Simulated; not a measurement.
We consider rock-salt YN, described by PBE (plane waves, PAW).

Settings: plane-wave cutoff 500 eV, 14×14×1 k mesh (along the axes of the cell as run), Fermi–Dirac smearing 0.05 eV, scalar-relativistic PAW data made under PBE.

Problem. What does this level give for the surface energy of the (100) face and work function of the (100) face?

Solution. 
- surface energy of the (100) face = 0.98 J/m²
- work function of the (100) face = 3.09 eV

The slab of 12 atoms is relaxed and unreconstructed.

The result took about 9 core-minutes (a rough figure).
